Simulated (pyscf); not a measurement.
HO–GeH: [singlet] + H₂ → HO–GeH₃, an insertion (singlet surface; H–H broken, Ge–H, Ge–H formed). Single points on ωB97X-D3(BJ)/def2-SVP structures (PySCF, gas phase). Energies in eV from the separated reactants.

Small-basis levels: PySCF, no dispersion term, spherical d functions. GFN2-xTB: tblite. 

```json
[
 {"level": "MP2/6-31G*+LANL2DZ", "barrier": "[?]", "reaction energy": "-0.93"},
 {"level": "SVWN5/6-31G*+LANL2DZ", "barrier": "1.07", "reaction energy": "-1.25"},
 {"level": "B3LYP/3-21G", "barrier": "1.60", "reaction energy": "-1.10"},
 {"level": "B3LYP/LANL2DZ", "barrier": "1.71", "reaction energy": "-1.02"},
 {"level": "M06-2X/6-31G*+LANL2DZ", "barrier": "[?]", "reaction energy": "-1.14"},
 {"level": "B3LYP/6-311+G**+LANL2DZ", "barrier": "1.47", "reaction energy": "-1.15"},
 {"level": "GFN2-xTB", "barrier": "1.90", "reaction energy": "-0.37"},
 {"level": "ωB97M-D3(BJ)/def2-TZVP", "barrier": "[?]", "reaction energy": "-1.12"}
]
```

Problem. What belongs in the gaps?

Solution. 
- MP2/6-31G*+LANL2DZ, barrier: 2.11
- M06-2X/6-31G*+LANL2DZ, barrier: 1.72
- ωB97M-D3(BJ)/def2-TZVP, barrier: 1.49

Against the last row the barrier runs from -0.42 (SVWN5/6-31G*+LANL2DZ) to +0.62 eV (MP2/6-31G*+LANL2DZ). ωB97M-D3(BJ)/def2-TZVP has limits of its own. The same reactants have a lower exit, to GeH₂ [singlet] + H₂O (barrier +1.10 eV at ωB97M-D3(BJ)/def2-TZVP, against +1.49 eV here). This is the saddle that the search found; another between the same sides may lie lower. In the def2 sets elements up to Kr have no core potential.
